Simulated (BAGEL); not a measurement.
# C3H4ClN (SMILES C=C(Cl)C=N) at 5 levels

We compute a comparison of 5 runs (HF/3-21G, HF/6-31G*, B3LYP/6-31G*, PBE0/6-31G*, RI-MP2/6-31G*) of C3H4ClN. 

Program for the calculation: BAGEL 1.2.2.

23 further runs of the same task are left out: 23 set aside as unsound or not needed.

### 1 The structure to begin with

C3H4ClN: 9 atoms, total charge 0, spin state singlet. SMILES: `C=C(Cl)C=N`. The C2–C4 distance was set to 2.204 Å, away from the relaxed value. At this shape a bond of the SMILES string is far longer than usual.

Bond lengths: C1–C2 1.329 Å, C2–Cl3 1.736 Å, C4–N5 1.254 Å, C1–H6 1.076 Å, C1–H7 1.076 Å, C4–H8 1.086 Å, N5–H9 1.021 Å. Angles: C1–C2–Cl3 120.6°, C2–C1–H6 120.4°, C2–C1–H7 122.4°, C4–N5–H9 114.5°, N5–C4–H8 117.3°, H6–C1–H7 117.2°. A long bond or contact: C2–C4 2.204 Å.

### 2 A single-point energy at HF/3-21G (density fitting with qzvpp-jkfit) (run 1)

Contents of job.json:

```json
{ "bagel": [

{
  "title": "molecule",
  "basis": "3-21g",
  "df_basis": "qzvpp-jkfit",
  "angstrom": "true",
  "geometry": [
    { "atom": "C", "xyz": [      -0.162360,       0.528742,       2.081482 ] },
    { "atom": "C", "xyz": [       0.419310,       0.623682,       0.890352 ] },
    { "atom": "Cl", "xyz": [       1.792360,       1.660172,       0.656142 ] },
    { "atom": "C", "xyz": [      -0.253240,      -0.485980,      -0.891080 ] },
    { "atom": "N", "xyz": [       0.229440,      -0.464960,      -2.048290 ] },
    { "atom": "H", "xyz": [      -1.012670,      -0.115198,       2.223182 ] },
    { "atom": "H", "xyz": [       0.185440,       1.079292,       2.937742 ] },
    { "atom": "H", "xyz": [      -1.114670,      -1.125850,      -0.721880 ] },
    { "atom": "H", "xyz": [       1.037310,       0.149520,      -2.158640 ] }
  ]
},

{
  "title": "hf"
},

{
  "title": "print",
  "file": "orbitals.molden",
  "orbitals": "true"
}

]}
```

Launch:

```sh
$ BAGEL_NUM_THREADS=1 BAGEL job.json > job.out
```

What it wrote:

```text
* using 1 threads per process

  ===============================================================
  ===============================================================

  *** Geometry ***

  { "atom" : "C", "xyz" : [     -0.306816,      0.999178,      3.933431 ] },
  { "atom" : "C", "xyz" : [      0.792381,      1.178588,      1.682521 ] },
  { "atom" : "Cl", "xyz" : [      3.387070,      3.137270,      1.239929 ] },
[... 5 lines of this table left out ...]
  { "atom" : "H", "xyz" : [      1.960232,      0.282552,     -4.079238 ] },

  Number of auxiliary basis functions:      502

  Since a DF basis is specified, we compute 2- and 3-index integrals:
    o Being stored without compression. Storage requirement is 0.013 GB

  Number of basis functions:       57
  Number of electrons      :       46

    * METHOD: MOLECULE                             0.20

  *** RHF ***

  === Nuclear Repulsion ===
   180.6469155255

      * DIIS with orbital gradients will be used.

  === RHF iteration (3-21g) ===
      0       -626.43111225          0.02032959           0.05
      1       -626.49833493          0.01544894           0.05
      2       -626.55184397          0.00274516           0.05
[... 13 lines of this table left out ...]
     16       -626.55645000          0.00000001           0.05
    * SCF iteration converged.

    * Permanent dipole moment:
           (    0.480980,     0.242553,    -0.470754) a.u.

    * METHOD: HF                                   0.98

    * METHOD: PRINT                                0.01

  ===============================================================
```

It took 1.4 s on 1 thread of Arm Neoverse V2, shared host; peak memory 0.09 GiB.

### 3 A single-point energy at HF/6-31G(d) (density fitting with qzvpp-jkfit, spherical functions) (run 2)

Contents of hf.json:

```json
{ "bagel" : [

{
  "title" : "molecule",
  "basis" : "6-31gs.json",
  "df_basis" : "qzvpp-jkfit",
  "angstrom" : true,
  "geometry" : [
    { "atom" : "C", "xyz" : [      -0.162360,       0.528742,       2.081482 ] },
    { "atom" : "C", "xyz" : [       0.419310,       0.623682,       0.890352 ] },
    { "atom" : "Cl", "xyz" : [       1.792360,       1.660172,       0.656142 ] },
    { "atom" : "C", "xyz" : [      -0.253240,      -0.485980,      -0.891080 ] },
    { "atom" : "N", "xyz" : [       0.229440,      -0.464960,      -2.048290 ] },
    { "atom" : "H", "xyz" : [      -1.012670,      -0.115198,       2.223182 ] },
    { "atom" : "H", "xyz" : [       0.185440,       1.079292,       2.937742 ] },
    { "atom" : "H", "xyz" : [      -1.114670,      -1.125850,      -0.721880 ] },
    { "atom" : "H", "xyz" : [       1.037310,       0.149520,      -2.158640 ] }
  ]
},

{ "title" : "hf" },

{ "title" : "print", "file" : "orbitals.molden", "orbitals" : true }

]}
```

The basis set 6-31G* is read from a file made from the Basis Set Exchange's data (not shown).

Launch:

```sh
$ BAGEL_NUM_THREADS=1 BAGEL hf.json > hf.out
```

What it wrote:

```text
* using 1 threads per process

  ===============================================================
  ===============================================================

  *** Geometry ***

  { "atom" : "C", "xyz" : [     -0.306816,      0.999178,      3.933431 ] },
  { "atom" : "C", "xyz" : [      0.792381,      1.178588,      1.682521 ] },
  { "atom" : "Cl", "xyz" : [      3.387070,      3.137270,      1.239929 ] },
[... 5 lines of this table left out ...]
  { "atom" : "H", "xyz" : [      1.960232,      0.282552,     -4.079238 ] },

  Number of auxiliary basis functions:      502

  Since a DF basis is specified, we compute 2- and 3-index integrals:
    o Being stored without compression. Storage requirement is 0.027 GB

  Number of basis functions:       82
  Number of electrons      :       46

    * METHOD: MOLECULE                             0.26

  *** RHF ***

  === Nuclear Repulsion ===
   180.6469155255

      * DIIS with orbital gradients will be used.

  === RHF iteration (6-31gs.json) ===
      0       -629.52210933          0.01783054           0.08
      1       -629.61816022          0.01308262           0.08
      2       -629.69415255          0.00259673           0.08
[... 14 lines of this table left out ...]
     17       -629.70029780          0.00000001           0.08
    * SCF iteration converged.

    * Permanent dipole moment:
           (    0.405640,     0.176587,    -0.485104) a.u.

    * METHOD: HF                                   1.59

    * METHOD: PRINT                                0.01

  ===============================================================
```

Wall time 2.1 s (1 thread of Arm Neoverse V2, shared host); peak memory 0.12 GiB.

### 4 The energy at B3LYP/6-31G(d) (density fitting with qzvpp-jkfit, spherical functions) (run 3)

Contents of job.json:

```json
{ "bagel" : [

{
  "title" : "molecule",
  "basis" : "6-31gs.json",
  "df_basis" : "qzvpp-jkfit",
  "angstrom" : true,
  "geometry" : [
    { "atom" : "C", "xyz" : [   -0.162360,    0.528742,    2.081482 ] },
    { "atom" : "C", "xyz" : [    0.419310,    0.623682,    0.890352 ] },
    { "atom" : "Cl", "xyz" : [    1.792360,    1.660172,    0.656142 ] },
    { "atom" : "C", "xyz" : [   -0.253240,   -0.485980,   -0.891080 ] },
    { "atom" : "N", "xyz" : [    0.229440,   -0.464960,   -2.048290 ] },
    { "atom" : "H", "xyz" : [   -1.012670,   -0.115198,    2.223182 ] },
    { "atom" : "H", "xyz" : [    0.185440,    1.079292,    2.937742 ] },
    { "atom" : "H", "xyz" : [   -1.114670,   -1.125850,   -0.721880 ] },
    { "atom" : "H", "xyz" : [    1.037310,    0.149520,   -2.158640 ] }
  ]
},
{ "title" : "ks", "xc_func" : "b3lyp" },
{ "title" : "print", "file" : "orbitals.molden", "orbitals" : true }

]}
```

The basis set 6-31G* is read from a file made from the Basis Set Exchange's data (not shown).

Launch:

```sh
$ BAGEL_NUM_THREADS=1 BAGEL job.json > job.out
```

What it wrote:

```text
* using 1 threads per process

  ===============================================================
  ===============================================================

  *** Geometry ***

  { "atom" : "C", "xyz" : [     -0.306816,      0.999178,      3.933431 ] },
  { "atom" : "C", "xyz" : [      0.792381,      1.178588,      1.682521 ] },
  { "atom" : "Cl", "xyz" : [      3.387070,      3.137270,      1.239929 ] },
[... 5 lines of this table left out ...]
  { "atom" : "H", "xyz" : [      1.960232,      0.282552,     -4.079238 ] },

  Number of auxiliary basis functions:      502

  Since a DF basis is specified, we compute 2- and 3-index integrals:
    o Being stored without compression. Storage requirement is 0.027 GB

  Number of basis functions:       82
  Number of electrons      :       46

    * METHOD: MOLECULE                             0.26

  *** Kohn-Sham DFT ***

    * Removing 16114 points whose weight is below 1.00e-10
    * Grid points: 118040

  === Nuclear Repulsion ===
   180.6469155255

       - DIIS with orbital gradients will be used.

  === KS iteration (b3lyp / 6-31gs.json) ===
      0       -557.66311163          0.11336123           0.42
      1       -444.24706996          0.18300286           0.43
      2       -541.56102349          0.13199091           0.40
[... 21 lines of this table left out ...]
     24       -631.53170611          0.00000001           0.39
    * SCF iteration converged.

    * Permanent dipole moment:
           (    0.306161,     0.157437,    -0.291461) a.u.

    * METHOD: KS                                  10.63

    * METHOD: PRINT                                0.01

  ===============================================================
```

It took 11 s on 1 thread of Arm Neoverse V2, shared host; peak memory 0.46 GiB.

Run 4 isn't shown in full; the table further down has it.

### 5 A single-point energy at RI-MP2/6-31G(d) (density fitting with qzvpp-jkfit, spherical functions) (run 5)

Contents of input.json:

```json
{ "bagel": [

{
  "title": "molecule",
  "basis": "6-31gs.json",
  "df_basis": "qzvpp-jkfit",
  "angstrom": "true",
  "geometry": [
    { "atom": "C", "xyz": [   -0.162360,    0.528742,    2.081482 ] },
    { "atom": "C", "xyz": [    0.419310,    0.623682,    0.890352 ] },
    { "atom": "Cl", "xyz": [    1.792360,    1.660172,    0.656142 ] },
    { "atom": "C", "xyz": [   -0.253240,   -0.485980,   -0.891080 ] },
    { "atom": "N", "xyz": [    0.229440,   -0.464960,   -2.048290 ] },
    { "atom": "H", "xyz": [   -1.012670,   -0.115198,    2.223182 ] },
    { "atom": "H", "xyz": [    0.185440,    1.079292,    2.937742 ] },
    { "atom": "H", "xyz": [   -1.114670,   -1.125850,   -0.721880 ] },
    { "atom": "H", "xyz": [    1.037310,    0.149520,   -2.158640 ] }
  ]
},
{
  "title": "hf"
},
{
  "title": "mp2",
  "ncore": 9
}

]}
```

The basis set 6-31G* is read from a file made from the Basis Set Exchange's data (not shown).

Launch:

```sh
$ BAGEL_NUM_THREADS=1 BAGEL input.json > input.out
```

What it wrote:

```text
* using 1 threads per process

  ===============================================================
  ===============================================================

  *** Geometry ***

  { "atom" : "C", "xyz" : [     -0.306816,      0.999178,      3.933431 ] },
  { "atom" : "C", "xyz" : [      0.792381,      1.178588,      1.682521 ] },
  { "atom" : "Cl", "xyz" : [      3.387070,      3.137270,      1.239929 ] },
[... 5 lines of this table left out ...]
  { "atom" : "H", "xyz" : [      1.960232,      0.282552,     -4.079238 ] },

[... 23 lines left out ...]
    * SCF iteration converged.
[... 1 line left out ...]
    * Permanent dipole moment:
[... 2 lines left out ...]
    * METHOD: HF                                   1.60

  *** RHF ***

  === Nuclear Repulsion ===
   180.6469155255

      * DIIS with orbital gradients will be used.

  === RHF iteration (6-31gs.json) ===
      0       -629.70029780          0.00000000           0.08
    * SCF iteration converged.

    * Permanent dipole moment:
           (    0.405640,     0.176587,    -0.485105) a.u.

  === DF-MP2 calculation ===

    * freezing 9 orbitals
    * 3-index integral transformation done
    * assembly done

      MP2 correlation energy:   -0.6783030989      0.05

      MP2 total energy:       -630.3786008967

    * METHOD: MP2                                  0.23

  ===============================================================
```

Run time: 2.4 s. Hardware: 1 thread of Arm Neoverse V2, shared host; peak memory 0.12 GiB.

### 6 All runs side by side

```csv
run,level,frozen core orbitals,energy (Eh),dipole moment (D),HOMO energy (eV),LUMO energy (eV),wall time
1,HF/3-21G (density fitting with qzvpp-jkfit),–,-626.556450,1.82,-10.01,2.90,1.4 s
2,"HF/6-31G* (density fitting with qzvpp-jkfit, spherical functions)",–,-629.700298,1.67,-10.08,2.85,2.1 s
3,"B3LYP/6-31G* (density fitting with qzvpp-jkfit, spherical functions)",–,-631.531706,1.15,-7.02,-1.24,11 s
4,"PBE0/6-31G* (density fitting with qzvpp-jkfit, spherical functions)",–,-631.155013,1.19,-7.28,-1.02,11 s
5,"RI-MP2/6-31G* (density fitting with qzvpp-jkfit, spherical functions)",9,-630.378601,–,–,–,2.4 s
```

### 7 Results

| quantity | value |
| --- | --- |
| run 5: total energy | -630.37860 Eh |
| run 5: correlation energy (9 core orbitals frozen) | -678.3 mEh |

In words: Over runs 1, 2, 3, 4 the dipole moment (its size) runs from 1.15 D (B3LYP/6-31G*) to 1.82 D (HF/3-21G). The two ends differ in method and basis. Over runs 1, 2, 3, 4 the HOMO–LUMO gap runs from 5.78 eV (B3LYP/6-31G*) to 12.93 eV (HF/6-31G*). Exact exchange widens orbital gaps. Totals of different functionals can't be ranked against each other. All runs together took 28 s, the longest 11 s.
